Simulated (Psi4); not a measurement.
# CH2FO (SMILES [O]CF) at U-wB97M-V/6-31G (sweep point 3)

What is the energy change on altering one bond length of CH2FO at U-wB97M-V/6-31G (sweep point 3)? 

Program for the calculation: Psi4 1.11.

### Step 1. The system as given

CH2FO: 5 atoms, total charge 0, spin state doublet. As SMILES, `[O]CF`. The coordinates come from a PBE0-D4/def2-TZVP relaxation.

Bond lengths: O1–C2 1.303 Å, C2–F3 1.376 Å, C2–H4 1.109 Å, C2–H5 1.109 Å. Angles: O1–C2–F3 115.4°, O1–C2–H4 109.4°, O1–C2–H5 109.4°, F3–C2–H4 107.5°, F3–C2–H5 107.5°, H4–C2–H5 107.3°.

### Step 2. A single-point energy at U-wB97M-V/6-31G (sweep point 3)

The input, calc.dat:

```
memory 1600 mb

molecule {
  0 2
  O     -1.122700     0.202700     0.610000
  C     -0.009600    -0.012300    -0.033000
  F      1.105500    -0.174700     0.757200
  H     -0.112900    -0.924800    -0.655200
  H      0.189500     0.835500    -0.720300
  units angstrom
  symmetry c1
}

set {
  reference uks
  puream true
  scf_type pk
  dft_radial_points 99
  dft_spherical_points 590
  maxiter 150
}

result = energy('wb97m-v/6-31G')
```

Started as:

```bash
$ psi4 -i calc.dat -o calc.out -n 1
```

calc.out:

```text
[...]
  Running in c1 symmetry.
[...]
  Nuclear repulsion =   72.124732316924849
[...]
  Multiplicity = 2
[...]
  Nalpha       = 13
  Nbeta        = 12
[...]
    Number of basis functions: 31
[...]
   @UKS iter   1:  -214.03664729893032   -3.96429e-01   1.56276e-02 ADIIS/DIIS
[...]
   @UKS iter  10:  -214.16515800399347   -1.75105e-08   8.38041e-07 DIIS
[...]
   @S^2 Observed:                7.533468244E-01
[...]
    Orbital Energies [Eh]
    ---------------------
    Alpha Occupied:
       1A    -24.903785     2A    -19.431194     3A    -10.501647
       4A     -1.350324     5A     -1.219351     6A     -0.803834
       7A     -0.671297     8A     -0.642365     9A     -0.606054
      10A     -0.512501    11A     -0.489659    12A     -0.449795
      13A     -0.431004
    Alpha Virtual:
      14A      0.178069    15A      0.222690    16A      0.237506
      17A      0.298302    18A      0.606781    19A      0.655525
      20A      0.682850    21A      0.881699    22A      0.894833
      23A      0.952990    24A      1.045792    25A      1.047407
[...]
  @UKS Final Energy:  -214.16515800399347
   => Energetics <=
    Nuclear Repulsion Energy =             72.1247323169248489
    One-Electron Energy =                -437.8080005774534698
    Two-Electron Energy =                 169.6289489816317371
    DFT Exchange-Correlation Energy =     -18.2141582863493277
    Empirical Dispersion Energy =           0.0000000000000000
    VV10 Nonlocal Energy =                  0.1033195612527405
    Total Energy =                       -214.1651580039934686
[...]
 Multipole Moments:
 ------------------------------------------------------------------------------------
     Multipole            Electronic (a.u.)      Nuclear  (a.u.)        Total (a.u.)
 ------------------------------------------------------------------------------------
 L = 1.  Multiply by 2.5417464519 to convert [e a0] to [Debye]
 Dipole X            :          1.0369854           -1.0339204            0.0030650
 Dipole Y            :         -0.1235610            0.0880700           -0.0354910
 Dipole Z            :          1.4817186           -2.4280916           -0.9463731
 Magnitude           :                                                    0.9470433
[...]
```

It took 41 s on 1 thread of AMD EPYC 9R14 (Zen 4), shared host; peak memory 0.82 GiB.

### Step 3. The distorted shape, same level

The input, ch2fo.inp:

```
memory 1600 mb

molecule geom {
  0 2
  O     -1.345325     0.245701     0.738603
  C     -0.009600    -0.012300    -0.033000
  F      1.105500    -0.174700     0.757200
  H     -0.112900    -0.924800    -0.655200
  H      0.189500     0.835500    -0.720300
  symmetry c1
}

set {
  reference            uks
  puream               true
  scf_type             pk
  dft_radial_points    99
  dft_spherical_points 590
  maxiter              150
}

E, wfn = energy("wb97m-v/6-31G", return_wfn=True)
```

Started as:

```bash
$ psi4 ch2fo.inp ch2fo.out -n 1
```

ch2fo.out:

```text
[...]
  Running in c1 symmetry.
[...]
  Nuclear repulsion =   66.934803206343460
[...]
  Multiplicity = 2
[...]
  Nalpha       = 13
  Nbeta        = 12
[...]
    Number of basis functions: 31
[...]
   @UKS iter   1:  -214.00250334657298   -7.31040e-01   1.53436e-02 ADIIS/DIIS
[...]
   @UKS iter  11:  -214.14909523885370   -5.59373e-09   6.24526e-07 DIIS
[...]
   @S^2 Observed:                7.538880880E-01
[...]
    Orbital Energies [Eh]
    ---------------------
    Alpha Occupied:
       1A    -24.923030     2A    -19.439241     3A    -10.509372
       4A     -1.356377     5A     -1.129550     6A     -0.818272
       7A     -0.639486     8A     -0.626305     9A     -0.589660
      10A     -0.513435    11A     -0.481692    12A     -0.452507
      13A     -0.446071
    Alpha Virtual:
      14A      0.160412    15A      0.180557    16A      0.216555
      17A      0.219747    18A      0.591261    19A      0.618254
      20A      0.667635    21A      0.879675    22A      0.905473
      23A      0.968154    24A      1.036160    25A      1.047813
[...]
  @UKS Final Energy:  -214.14909523885370
   => Energetics <=
    Nuclear Repulsion Energy =             66.9348032063434601
    One-Electron Energy =                -427.6416891385374583
    Two-Electron Energy =                 164.5727641917586368
    DFT Exchange-Correlation Energy =     -18.1187077265239722
    Empirical Dispersion Energy =           0.0000000000000000
    VV10 Nonlocal Energy =                  0.1037342281056207
    Total Energy =                       -214.1490952388537039
[...]
 Multipole Moments:
 ------------------------------------------------------------------------------------
     Multipole            Electronic (a.u.)      Nuclear  (a.u.)        Total (a.u.)
 ------------------------------------------------------------------------------------
 L = 1.  Multiply by 2.5417464519 to convert [e a0] to [Debye]
 Dipole X            :          1.1008557           -0.9669544            0.1339013
 Dipole Y            :         -0.1321368            0.0751352           -0.0570016
 Dipole Z            :          1.5469399           -2.4667757           -0.9198358
 Magnitude           :                                                    0.9312769
[...]
```

Run time: 43 s. Hardware: 1 thread of AMD EPYC 9R14 (Zen 4), shared host; peak memory 0.82 GiB.

### Step 4. Results

At U-wB97M-V/6-31G (sweep point 3):

| quantity | value |
| --- | --- |
| first shape: total energy | -214.16516 Eh |
| first shape: dipole moment | 2.41 D |
| first shape: HOMO energy (highest over α and β) | -11.51 eV |
| first shape: LUMO energy (lowest over α and β) | -1.83 eV |
| first shape: ⟨S²⟩ | 0.753 |
| distorted shape: total energy | -214.14910 Eh |
| distorted shape: dipole moment | 2.37 D |
| distorted shape: HOMO energy (highest over α and β) | -11.26 eV |
| distorted shape: LUMO energy (lowest over α and β) | -1.44 eV |
| distorted shape: ⟨S²⟩ | 0.754 |
| energy change with the O1–C2 bond stretched from 1.303 to 1.564 Å | 0.437 eV |

In words: With the O1–C2 bond stretched from 1.303 to 1.564 Å the energy rises by 0.44 eV (10.1 kcal/mol). The first shape isn't relaxed at this level, so the change isn't measured from a minimum.
